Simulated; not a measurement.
Geometry (Å), basis STO-3G:
```xyz
2

N      0.00000     0.00000    -0.56339
O      0.00000     0.00000     0.49296
```

Output of a run of the program:

```
Functional definition: HF
integrals: 0.00 GiB planned
137 factors; integrals over basis functions are off by at most 1.5e-5 eV
mean field: 0.04 GiB planned
mean field evaluation 1: about -3459.9145 eV, gradient 1.9e1 eV
mean field evaluation 2: about -3459.9233 eV, gradient 1.9e1 eV
mean field evaluation 4: about -3460.8011 eV, gradient 6.9e-1 eV
mean field evaluation 8: about -3460.8017 eV, gradient 1.3e-6 eV
mean field evaluation 16: about -3460.8015 eV, gradient 2.8e-1 eV
mean field -3460.80172323 eV, -127.1821175129 hartree, gradient 1.1e-6 eV, S^2 0.000000; 0 other end points of the search recorded, 0 dependent functions left out
2 core orbitals not correlated
reference -3460.80172323 eV, -127.1821175129 hartree; 5, 5 occupied and 3, 3 virtual orbitals, 137 factors
second order -4.48332050 eV of doubles, -0.00000000 eV of singles
coupled cluster: 0.03 GiB planned
cycle   1  -4.18285355 eV  change    3.0e-1 eV  update   7.4e-2
cycle   2  -4.33974293 eV  change   -1.6e-1 eV  update   2.2e-2
cycle   3  -4.39651329 eV  change   -5.7e-2 eV  update   1.1e-2
cycle   4  -4.40330302 eV  change   -6.8e-3 eV  update   2.4e-3
cycle   5  -4.40500934 eV  change   -1.7e-3 eV  update   4.0e-4
cycle   6  -4.40476738 eV  change    2.4e-4 eV  update   7.5e-5
cycle   7  -4.40485843 eV  change   -9.1e-5 eV  update   1.6e-5
cycle   8  -4.40484729 eV  change    1.1e-5 eV  update   2.2e-6
perturbative correction -0.11630415 eV, -0.0042740986 hartree
Total energy: -3465.32287467 eV, -127.3482667638 hartree
```

Task: Write an input that produces this run.

Result: Several could match; the one computed here: 
Input:
```yaml
crystal:
  periodic: [false, false, false]
  atoms:
    - {symbol: N, position_ang: [-0.00000000, -0.00000000, -0.56338698]}
    - {symbol: O, position_ang: [0.00000000, 0.00000000, 0.49296360]}
basis:
  gaussian:
    orbitals: STO-3G
total_charge: 1
magnetization: {spin_polarized: false}
correlation: {method: ccsd_t, electrons: outside_noble_gas}
```
